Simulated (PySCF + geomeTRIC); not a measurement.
Species: HS, SMILES `[SH]` (charge 0, multiplicity 2).

Task: Give a relaxed geometry from PBE0-D3(BJ)/def2-TZVP (PySCF + geomeTRIC).

Result: The end point of this relaxation (a diatomic, so the bond length fixes the geometry).
Z-matrix (Å, degrees):
```
S
H 1 1.3458
```
